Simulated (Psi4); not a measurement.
# CCSD(T)/aug-cc-pVTZ run of PN (phosphorus nitride)

Aim: the vertical singlet–triplet gap of PN (phosphorus nitride) at CCSD(T)/aug-cc-pVTZ, from 2 runs. 

The results are computed with Psi4 1.11.

2 further runs of the same task are left out: 2 that didn't finish.

### Step 1. The molecule

The species is PN (2 atoms), meant as a singlet with charge 0. SMILES: `N#P`. Geometry: the measured bond length.

Bond lengths: N1–P2 1.491 Å.

### Step 2. The energy at CCSD(T)/aug-cc-pVTZ

Contents of job.py:

```python
import psi4

psi4.set_memory(1600000000)
psi4.set_num_threads(1)
psi4.set_output_file('np.out', False)

geom = psi4.geometry("""
N      0.00000000     0.00000000     0.00000000
P      0.00000000     0.00000000     2.81732843
units bohr
symmetry c1
""")

options = {'reference': 'rhf', 'puream': True, 'e_convergence': 1e-09, 'd_convergence': 1e-08, 'scf_type': 'pk', 'num_frozen_docc': 6}
psi4.set_options(options)

energy_value = psi4.energy("ccsd(t)/aug-cc-pVTZ", molecule=geom)
print(f'ccsd(t)/aug-cc-pVTZ energy: {energy_value:.10f} Eh')
```

Launch:

```bash
$ python job.py
```

np.out:

```text
[...]
  Running in c1 symmetry.
[...]
  Nuclear repulsion =   37.269350240433290
[...]
  Multiplicity = 1
[...]
  Nalpha       = 11
  Nbeta        = 11
[...]
    Number of basis functions: 96
[...]
   @RHF iter   1:  -395.03844653542905   -7.19872e-01   5.36865e-03 ADIIS/DIIS
[...]
   @RHF iter  10:  -395.17688717565869   -1.04592e-11   3.91778e-09 DIIS
[...]
    Orbital Energies [Eh]
    ---------------------
    Doubly Occupied:
       1A    -79.996866     2A    -15.617143     3A     -7.542731
       4A     -5.433853     5A     -5.433853     6A     -5.433747
       7A     -1.138663     8A     -0.665724     9A     -0.485766
      10A     -0.443785    11A     -0.443785
[...]
  @RHF Final Energy:  -395.17688717565869
   => Energetics <=
    Nuclear Repulsion Energy =             37.2693502404332904
    One-Electron Energy =                -619.6206412484032171
    Two-Electron Energy =                 187.1744038323112989
    Total Energy =                       -395.1768871756586350
[...]
 Multipole Moments:
 ------------------------------------------------------------------------------------
     Multipole            Electronic (a.u.)      Nuclear  (a.u.)        Total (a.u.)
 ------------------------------------------------------------------------------------
 L = 1.  Multiply by 2.5417464519 to convert [e a0] to [Debye]
 Dipole X            :          0.0000000            0.0000000            0.0000000
 Dipole Y            :          0.0000000            0.0000000            0.0000000
 Dipole Z            :          1.6987730           -0.4240837            1.2746893
 Magnitude           :                                                    1.2746893
[...]
      * MP2 total energy                      = -395.532263660752790
[...]
      * CCSD total energy                     = -395.529379401790266
[...]
      * CCSD(T) total energy                  = -395.553394768461430
```

On the terminal:

```text
ccsd(t)/aug-cc-pVTZ energy: -395.5533947685 Eh
```

Run time: 17 s. Hardware: 1 thread of Intel Xeon 6975P-C (Granite Rapids), shared host; peak memory 1 GiB.

### Step 3. The triplet, same level

Contents of job.inp:

```
memory 1600 MB

molecule mol {
  0 3
  N
  P 1 1.490866
  symmetry c1
}

set {
  basis aug-cc-pVTZ
  reference uhf
  puream true
  e_convergence 1e-09
  d_convergence 1e-08
  scf_type pk
  num_frozen_docc 6
  maxiter 200
}

result, w = energy("ccsd(t)", return_wfn=True)
print_variables()
```

Launch:

```bash
$ psi4 -i job.inp -o job.out -n 1
```

job.out:

```text
[...]
  Running in c1 symmetry.
[...]
  Nuclear repulsion =   37.269350243650337
[...]
  Multiplicity = 3
[...]
  Nalpha       = 12
  Nbeta        = 10
[...]
    Number of basis functions: 96
[...]
   @UHF iter   1:  -394.88933046778800   -5.70756e-01   5.13888e-03 DIIS/ADIIS
[...]
   @UHF iter  20:  -395.07132737178131   -1.38698e-11   5.56883e-09 DIIS
[...]
   @S^2 Observed:                2.316388045E+00
[...]
    Orbital Energies [Eh]
    ---------------------
    Alpha Occupied:
       1A    -79.998359     2A    -15.664578     3A     -7.538841
       4A     -5.436889     5A     -5.436629     6A     -5.421412
       7A     -1.246461     8A     -0.780235     9A     -0.589347
      10A     -0.568641    11A     -0.562681    12A     -0.303725
    Alpha Virtual:
      13A      0.025390    14A      0.056788    15A      0.074023
      16A      0.084164    17A      0.103048    18A      0.138332
      19A      0.150899    20A      0.152592    21A      0.185869
      22A      0.209852    23A      0.210429    24A      0.273620
      25A      0.292267    26A      0.299358    27A      0.378439
[...]
  @UHF Final Energy:  -395.07132737178131
   => Energetics <=
    Nuclear Repulsion Energy =             37.2693502436503366
    One-Electron Energy =                -619.2317558950969669
    Two-Electron Energy =                 186.8910782796652938
    Total Energy =                       -395.0713273717813081
  UHF NO Occupations:
  HONO-2 :   10  A 1.8587642
  HONO-1 :   11  A 1.0000000
[...]
 Multipole Moments:
 ------------------------------------------------------------------------------------
     Multipole            Electronic (a.u.)      Nuclear  (a.u.)        Total (a.u.)
 ------------------------------------------------------------------------------------
 L = 1.  Multiply by 2.5417464519 to convert [e a0] to [Debye]
 Dipole X            :         -0.0000000            0.0000000           -0.0000000
 Dipole Y            :         -0.0000000            0.0000000           -0.0000000
 Dipole Z            :          0.5880494           -0.4240837            0.1639656
 Magnitude           :                                                    0.1639656
[...]
      * MP2 total energy                      = -395.342273927140752
[...]
      * CCSD total energy                     = -395.379974186372806
[...]
      * CCSD(T) total energy                     = -395.398511856535492
[...]
```

It took 43 s on 1 thread of Intel Xeon 6975P-C (Granite Rapids), shared host; peak memory 1.1 GiB.

### Step 4. What came out

Level: CCSD(T)/aug-cc-pVTZ, 6 core orbitals frozen.

| quantity | value |
| --- | --- |
| singlet: total energy | -395.55339 Eh |
| singlet: HOMO energy (Hartree–Fock orbitals) | -12.08 eV |
| singlet: LUMO energy (Hartree–Fock orbitals) | 0.76 eV |
| singlet: HOMO–LUMO gap (Hartree–Fock orbitals) | 12.84 eV |
| singlet: correlation energy (6 core orbitals frozen) | -376.5 mEh |
| singlet: (T) correction | -24.02 mEh |
| singlet: T1 diagnostic | 0.020 |
| triplet: total energy | -395.39851 Eh |
| triplet: HOMO energy (Hartree–Fock orbitals) (highest over α and β) | -8.26 eV |
| triplet: LUMO energy (Hartree–Fock orbitals) (lowest over α and β) | -0.72 eV |
| triplet: correlation energy (6 core orbitals frozen) | -327.2 mEh |
| triplet: (T) correction | -18.54 mEh |
| triplet: ⟨S²⟩ of the reference determinant | 2.316 |
| triplet: T1 diagnostic | 0.097 |
| vertical energy of the triplet above the singlet | 4.215 eV |

**Reading.** At this shape the triplet lies 4.21 eV (97 kcal/mol) above the singlet. The triples (singlet) make up 6.4 % of the correlation energy. ⟨S²⟩ (triplet) is 2.32 where a pure triplet has 2.00: the reference is spin-contaminated. The T1 diagnostic (triplet) of 0.097 is above the customary mark for such species, so a single reference may not serve. The triples (triplet) make up 5.7 % of the correlation energy.
